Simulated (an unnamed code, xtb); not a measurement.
System: singlet silylene, SiH2 (charge 0, singlet). SMILES: [SiH2]

Atoms: Si1, H2, H3. Bonds: Si1-H2, Si1-H3.

Optimised bond lengths (Å) and angles (degrees) at several levels: GFN1-xTB with xtb; GFN2-xTB with xtb; SVWN5/def2-TZVP with the unnamed code; PBE/def2-TZVP with the unnamed code; r2SCAN/def2-TZVP with the unnamed code.

```
coordinate  GFN1-xTB  GFN2-xTB  SVWN5/def2-TZVP  PBE/def2-TZVP  r2SCAN/def2-TZVP
----------  --------  --------  ---------------  -------------  ----------------
Si1-H2         1.502     1.485            1.538          1.539             1.524
H2-Si1-H3       87.7      97.1             89.8           90.5              90.8
```
